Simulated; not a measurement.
**C4H8 (cyclobutane) at 6 levels**

We compute a comparison of 6 runs (HF/STO-3G, HF/def2-SVP, r2SCAN/6-31G*, B3LYP/6-31G*, B3LYP/6-311G**, CCSDT(Q)/STO-6G) of C4H8 (cyclobutane). 

The results are computed with an electronic-structure code.

7 further runs of the same task are left out: 2 for a known fault of the program, 2 that didn't finish, 3 set aside as unsound or not needed.

## (1) The system as given

C4H8 has 12 atoms, charge 0, and is taken as a singlet. SMILES: `C1CCC1`. The shape is that of a PBE0-D4/def2-TZVP optimisation.

Bond lengths: C1–C2 1.541 Å, C2–C3 1.541 Å, C1–C4 1.541 Å, C3–C4 1.541 Å, C1–H5 1.093 Å, C1–H6 1.091 Å, C2–H7 1.093 Å, C2–H8 1.091 Å, C3–H9 1.093 Å, C3–H10 1.091 Å, C4–H11 1.093 Å, C4–H12 1.091 Å. Some angles: C1–C2–C3 88.3°, C2–C1–C4 88.3°, C2–C3–C4 88.3°, C1–C4–C3 88.3°, C1–C2–H7 111.3°, C1–C2–H8 118.1°, C3–C2–H7 111.3°, C3–C2–H8 118.1°, C2–C1–H5 111.3°, C2–C1–H6 118.1°.

## (2) Energy and forces at HF/STO-3G (run 1)

molecule.yaml

```yaml
crystal:
  periodic: [false, false, false]
  atoms:
    - {symbol: C, position_ang: [-0.915600, 0.295800, -0.476200]}
    - {symbol: C, position_ang: [-0.357100, 0.346000, 0.959200]}
    - {symbol: C, position_ang: [1.013600, -0.070500, 0.391400]}
    - {symbol: C, position_ang: [0.284800, -0.589700, -0.863200]}
    - {symbol: H, position_ang: [-0.858100, 1.274600, -0.958400]}
    - {symbol: H, position_ang: [-1.919500, -0.105500, -0.623800]}
    - {symbol: H, position_ang: [-0.786200, -0.444600, 1.579500]}
    - {symbol: H, position_ang: [-0.423100, 1.289100, 1.504200]}
    - {symbol: H, position_ang: [1.628700, 0.802300, 0.160000]}
    - {symbol: H, position_ang: [1.615300, -0.776700, 0.966000]}
    - {symbol: H, position_ang: [0.041300, -1.650700, -0.769700]}
    - {symbol: H, position_ang: [0.753100, -0.425300, -1.835000]}
basis:
  gaussian: {orbitals: STO-3G}
hamiltonian: {xc: hf}
accuracy: high
output: {forces: true, orbitals: {seedname: orbitals}}
```

Launch:

```
$ dft run molecule.yaml --threads 1 --pin off --max-ram 2610MiB --events-out events.jsonl --progress --plain --runs-dir runs
```

The log of the run, cut to the lines that bear on the results:

```text
Warning: RAYON_NUM_THREADS=1 ignored (pool sized by the plan → 1); use --threads N
Functional definition: HF
  name "HF"
[...]
596 factors; integrals over basis functions are off by at most 2.0e-9 eV
[...]
mean field -4197.94654150 eV, -154.2716899297 hartree, gradient 2.6e-8 eV, S^2 0.000000; 0 other end points of the search recorded, 0 dependent functions left out
[...]
reference -4197.94654150 eV, -154.2716899297 hartree; 16, 16 occupied and 12, 12 virtual orbitals, 596 factors
Total energy: -4197.94654150 eV, -154.2716899297 hartree
Atom 0 at    -0.915600     0.295800    -0.476200 Å, force    -0.614050     0.429719    -0.436575 eV/Å
Atom 1 at    -0.357100     0.346000     0.959200 Å, force    -0.348864     0.058847     0.797510 eV/Å
Atom 2 at     1.013600    -0.070500     0.391400 Å, force     0.829830     0.148447     0.216892 eV/Å
Atom 3 at     0.284800    -0.589700    -0.863200 Å, force     0.134900    -0.638923    -0.570679 eV/Å
Atom 4 at    -0.858100     1.274600    -0.958400 Å, force    -0.032399    -0.233194     0.107537 eV/Å
Atom 5 at    -1.919500    -0.105500    -0.623800 Å, force     0.209642    -0.016365     0.082513 eV/Å
Atom 6 at    -0.786200    -0.444600     1.579500 Å, force     0.098308     0.200616    -0.133386 eV/Å
Atom 7 at    -0.423100     1.289100     1.504200 Å, force     0.059566    -0.122422    -0.184582 eV/Å
Atom 8 at     1.628700     0.802300     0.160000 Å, force    -0.128064    -0.210970     0.062640 eV/Å
Atom 9 at     1.615300    -0.776700     0.966000 Å, force    -0.197203     0.063558    -0.102527 eV/Å
Atom 10 at     0.041300    -1.650700    -0.769700 Å, force     0.064368     0.245033    -0.039787 eV/Å
Atom 11 at     0.753100    -0.425300    -1.835000 Å, force    -0.076034     0.075654     0.200444 eV/Å
Dipole moment:    -0.000001     0.000000    -0.000010 e Å
```

Wall time 0.64 s (1 thread of Arm Neoverse V2, shared host).

## (3) Energy and forces at HF/def2-SVP (run 2)

input.yaml

```yaml
crystal:
  periodic: [false, false, false]
  atoms:
    - {symbol: C, position_ang: [-0.915600, 0.295800, -0.476200]}
    - {symbol: C, position_ang: [-0.357100, 0.346000, 0.959200]}
    - {symbol: C, position_ang: [1.013600, -0.070500, 0.391400]}
    - {symbol: C, position_ang: [0.284800, -0.589700, -0.863200]}
    - {symbol: H, position_ang: [-0.858100, 1.274600, -0.958400]}
    - {symbol: H, position_ang: [-1.919500, -0.105500, -0.623800]}
    - {symbol: H, position_ang: [-0.786200, -0.444600, 1.579500]}
    - {symbol: H, position_ang: [-0.423100, 1.289100, 1.504200]}
    - {symbol: H, position_ang: [1.628700, 0.802300, 0.160000]}
    - {symbol: H, position_ang: [1.615300, -0.776700, 0.966000]}
    - {symbol: H, position_ang: [0.041300, -1.650700, -0.769700]}
    - {symbol: H, position_ang: [0.753100, -0.425300, -1.835000]}
basis:
  gaussian:
    orbitals: def2-SVP
total_charge: 0
hamiltonian:
  xc: hf
accuracy: high
output: {forces: true, orbitals: {seedname: orbitals}}
```

Launch:

```
$ dft run input.yaml --threads 1 --pin off --max-ram 2610MiB --events-out events.jsonl --progress --plain --runs-dir runs
```

The log of the run, cut to the lines that bear on the results:

```text
Warning: RAYON_NUM_THREADS=1 ignored (pool sized by the plan → 1); use --threads N
[... 2 set-up lines as earlier in the session ...]
[...]
2434 factors; integrals over basis functions are off by at most 3.4e-9 eV
[...]
mean field -4244.57425741 eV, -155.9852268842 hartree, gradient 2.7e-8 eV, S^2 0.000000; 0 other end points of the search recorded, 0 dependent functions left out
[...]
reference -4244.57425741 eV, -155.9852268842 hartree; 16, 16 occupied and 80, 80 virtual orbitals, 2434 factors
Total energy: -4244.57425741 eV, -155.9852268842 hartree
Atom 0 at    -0.915600     0.295800    -0.476200 Å, force    -0.030072     0.050725    -0.036352 eV/Å
Atom 1 at    -0.357100     0.346000     0.959200 Å, force    -0.032335    -0.018377     0.062074 eV/Å
Atom 2 at     1.013600    -0.070500     0.391400 Å, force     0.062665     0.027586     0.008625 eV/Å
Atom 3 at     0.284800    -0.589700    -0.863200 Å, force     0.001109    -0.061427    -0.028852 eV/Å
Atom 4 at    -0.858100     1.274600    -0.958400 Å, force    -0.034490    -0.025970     0.000578 eV/Å
Atom 5 at    -1.919500    -0.105500    -0.623800 Å, force    -0.000481     0.010421    -0.005290 eV/Å
Atom 6 at    -0.786200    -0.444600     1.579500 Å, force     0.003789     0.042172     0.009773 eV/Å
Atom 7 at    -0.423100     1.289100     1.504200 Å, force    -0.004519    -0.009823     0.005544 eV/Å
Atom 8 at     1.628700     0.802300     0.160000 Å, force     0.014120    -0.032063     0.020994 eV/Å
Atom 9 at     1.615300    -0.776700     0.966000 Å, force     0.004813     0.011466    -0.004524 eV/Å
Atom 10 at     0.041300    -1.650700    -0.769700 Å, force     0.018321     0.017051    -0.033647 eV/Å
Atom 11 at     0.753100    -0.425300    -1.835000 Å, force    -0.002919    -0.011762     0.001076 eV/Å
Dipole moment:    -0.000002     0.000007    -0.000017 e Å
```

Run time: 5.1 s. Hardware: 1 thread of Arm Neoverse V2, shared host; peak memory 0.3 GiB.

Runs 3 to 4 aren't shown in full; the table further down has their settings and results.

## (4) Energy and forces at B3LYP/6-311G(d,p) (run 5)

input.yaml, as its differences from that of step 3:

```diff
@@ -17,7 +17,8 @@
   gaussian:
-    orbitals: def2-SVP
-total_charge: 0
+    orbitals: 6-311G_st__st_.json
 hamiltonian:
-  xc: hf
+  xc: {name: B3LYP}
 accuracy: high
-output: {forces: true, orbitals: {seedname: orbitals}}
+output:
+  forces: true
+  orbitals: {seedname: orbitals}
```

The basis set 6-311G** is read from a file made from the Basis Set Exchange's data (not shown).

Launch:

```
$ dft run input.yaml --threads 1 --pin off --max-ram 2610MiB --events-out events.jsonl --progress --plain --runs-dir runs
```

The log of the run:

```text
Warning: RAYON_NUM_THREADS=1 ignored (pool sized by the plan → 1); use --threads N
[... 16 lines left out ...]
Total energy: -4279.15857566 eV, -157.2561771378 hartree
[... 12 lines left out ...]
Dipole moment:    -0.000004     0.000008    -0.000017 e Å
```

Run time: 13 s. Hardware: 1 thread of Arm Neoverse V2, shared host; peak memory 0.42 GiB.

## (5) The energy at CCSDT(Q)/STO-6G (sfX2C, density fitting with cc-pVTZ-jkfit) (run 6)

run.yaml

```yaml
crystal:
  periodic: [false, false, false]
  atoms:
    - {symbol: C, position_ang: [-0.915600, 0.295800, -0.476200]}
    - {symbol: C, position_ang: [-0.357100, 0.346000, 0.959200]}
    - {symbol: C, position_ang: [1.013600, -0.070500, 0.391400]}
    - {symbol: C, position_ang: [0.284800, -0.589700, -0.863200]}
    - {symbol: H, position_ang: [-0.858100, 1.274600, -0.958400]}
    - {symbol: H, position_ang: [-1.919500, -0.105500, -0.623800]}
    - {symbol: H, position_ang: [-0.786200, -0.444600, 1.579500]}
    - {symbol: H, position_ang: [-0.423100, 1.289100, 1.504200]}
    - {symbol: H, position_ang: [1.628700, 0.802300, 0.160000]}
    - {symbol: H, position_ang: [1.615300, -0.776700, 0.966000]}
    - {symbol: H, position_ang: [0.041300, -1.650700, -0.769700]}
    - {symbol: H, position_ang: [0.753100, -0.425300, -1.835000]}
basis:
  gaussian: {orbitals: STO-6G.json, fitting: {mean_field: cc-pVTZ-jkfit}}
hamiltonian: {pseudopotentials: {relativity: scalar}}
correlation: {method: ccsdt_q, frozen_orbitals: {C: 1, H: 0}}
```

The basis set STO-6G is read from a file made from the Basis Set Exchange's data (not shown).

Launch:

```
$ dft run run.yaml --threads 1 --pin off --max-ram 2610MiB --events-out events.jsonl --progress --plain --runs-dir runs
```

The log of the run, cut to the lines that bear on the results:

```text
Warning: RAYON_NUM_THREADS=1 ignored (pool sized by the plan → 1); use --threads N
[... 2 set-up lines as earlier in the session ...]
[...]
556 factors; integrals over basis functions are off by at most 1.1e-4 eV
[...]
mean field -4240.19230623 eV, -155.8241931484 hartree, gradient 2.0e-6 eV, S^2 0.000000; 0 other end points of the search recorded, 0 dependent functions left out
4 core orbitals not correlated: weight in the atoms' cores, before any rotation towards them, 1.000 or more for the frozen orbitals, at most 0.000 for the correlated occupied ones
reference -4240.19230623 eV, -155.8241931484 hartree; 12, 12 occupied and 12, 12 virtual orbitals, 556 factors
second order -5.70901815 eV of doubles, -0.00000000 eV of singles
cycle   1  -6.95216345 eV  change    -1.2e0 eV  update   7.7e-2
[...]
cycle  10  -7.61366479 eV  change    2.1e-6 eV  update   1.3e-6
perturbative correction -0.00820833 eV, -0.0003016507 hartree
Total energy: -4247.81417935 eV, -156.1042918193 hartree
Relativity: scalar
```

Run time: 2.8 s. Hardware: 1 thread of Arm Neoverse V2, shared host; peak memory 0.13 GiB.

## (6) The series

| run | level | Cartesian functions | task | energy (Eh) | dipole moment (D) | HOMO energy (eV) | LUMO energy (eV) | wall time |
| --- | --- | --- | --- | --- | --- | --- | --- | --- |
| 1 | HF/STO-3G | no | gradient | -154.271690 | 0.00 | -10.83 | 15.17 | 0.64 s |
| 2 | HF/def2-SVP | no | gradient | -155.985227 | 0.00 | -11.98 | 4.89 | 5.1 s |
| 3 | r2SCAN/6-31G* (spherical functions) | no | gradient | -157.098400 | 0.00 | -7.30 | 2.55 | 12 s |
| 4 | B3LYP/6-31G* (Cartesian functions) | yes | gradient | -157.212745 | 0.00 | -8.16 | 2.65 | 7.5 s |
| 5 | B3LYP/6-311G** | no | gradient | -157.256177 | 0.00 | -8.36 | 1.22 | 13 s |
| 6 | CCSDT(Q)/STO-6G (sfX2C, density fitting with cc-pVTZ-jkfit) | no | energy | -156.104292 | – | – | – | 2.8 s |

## (7) Results

| quantity | value |
| --- | --- |
| run 6: total energy | -156.10429 Eh |
| run 6: correlation energy (4 core orbitals frozen) | -280.1 mEh |
| run 6: T1 diagnostic | 0.001 |

Over runs 1, 2, 3, 4, 5 the HOMO–LUMO gap runs from 9.58 eV (B3LYP/6-311G**) to 25.99 eV (HF/STO-3G). The two ends differ in method and basis. Totals of different functionals can't be ranked against each other. In runs 1, 6 the basis is minimal, so the values are rough. All runs together took 41 s, the longest 13 s.
